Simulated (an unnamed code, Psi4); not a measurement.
Molecule: C$_{2}$H$_{2}$F, charge 0, multiplicity 2. SMILES: [CH]=CF
Coordinates optimised at B3LYP-D3(BJ)/def2-TZVP (unnamed code):
```xyz
5

C      0.0300     0.3889     0.0008
C      1.2398    -0.0873    -0.0066
F     -1.0719    -0.3912     0.0045
H     -0.2254     1.4461     0.0047
H      2.2534     0.2654    -0.0109
```
Charge 0, spin multiplicity 2.

Wanted: enthalpy of formation at 298 K, in kcal/mol. Terms: dispersion terms only where a functional's name holds one; non-relativistic; 6-31G* and kin with 6d, 5d where marked; no spin-orbit coupling; open shells spin-unrestricted. First-principles rows: single points at B3LYP-D3(BJ) geometries (unnamed code), with unscaled harmonic terms from B3LYP/6-31G* at its own minima, enthalpies of formation by atomisation with measured atoms.

```tsv
species	coefficient	E at wB97X-D/6-31G* (Psi4), Eh	E at wB97X-V/def2-TZVPD (unnamed code), Eh	H(298 K) - E, kcal/mol
[CH]=CF	+1	-177.06892	-177.14718	21.77
C atom	-2	-37.83024	-37.84665	-
F atom	-1	-99.69074	-99.73522	-
H atom	-2	-0.50061	-0.50049	-
```

The atoms take no thermal term, since their enthalpies of formation at 0 K are used: the result is the sum of coefficient times E, plus the molecule's thermal term, plus number times (enthalpy of formation minus H(298) - H(0)) over the atoms. Measured values of the atoms (G2/97 table in ASE), kcal/mol:

```tsv
atom	number	enthalpy of formation of the gas at 0 K	H(298) - H(0) of the element's standard state
C	2	169.98	0.25
F	1	18.47	1.05
H	2	51.63	1.01
```

 1 Eh = 627.5095 kcal/mol.

### Question
Compute it at each level from the table.

### Answer

- wB97X-D/6-31G*: the sum of coefficient times E is -0.71648 Eh, or -449.60 kcal/mol; the thermal terms add 21.77; the atoms' measured terms add 458.12. Result: 30.3 kcal/mol.
- wB97X-V/def2-TZVPD: the sum of coefficient times E is -0.71768 Eh, or -450.35 kcal/mol; the thermal terms add 21.77; the atoms' measured terms add 458.12. Result: 29.5 kcal/mol.
